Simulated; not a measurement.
Input file:

```yaml
crystal:
  periodic: [false, false, false]
  atoms:
    - {symbol: S, position_ang: [0.000000, -0.055357, 0.000000]}
    - {symbol: H, position_ang: [0.000000, 0.880517, -0.960699]}
    - {symbol: H, position_ang: [0.000000, 0.880514, 0.960701]}
basis:
  gaussian: {orbitals: cc-pVDZ}
correlation: {active_space: {window: {electrons: 2, orbitals: 5}, fixed_orbitals: true}}
```

```sh
$ dft run in.yaml --threads 1 --pin off --events-out ev --progress --plain --max-ram 2393MiB
```

Output:

```
284 factors; integrals over basis functions are off by at most 5.0e-4 eV
mean field evaluation 1: about -10848.4837 eV, gradient 1.1e1 eV
mean field evaluation 2: about -10848.4846 eV, gradient 1.1e1 eV
mean field evaluation 4: about -10849.0227 eV, gradient 1.0e0 eV
mean field evaluation 8: about -10849.0293 eV, gradient 5.7e-4 eV
mean field -10849.02925651 eV, -398.6944714407 hartree, gradient 3.7e-6 eV, S^2 0.000000; 0 other end points of the search recorded, 0 dependent functions left out
reference -10849.02925651 eV, -398.6944714407 hartree; 9, 9 occupied and 19, 19 virtual orbitals, 284 factors
state -10849.12829330 eV, -398.6981109756 hartree
Total energy: -10849.12829330 eV, -398.6981109756 hartree
```

Ran on 1 thread of INTEL XEON PLATINUM 8581C, shared host: 0.09 s wall, 0.14 GiB peak host memory.

Hardware used: one thread of Intel Xeon Platinum 8581C. The machine was shared with other jobs. The program was a development build.
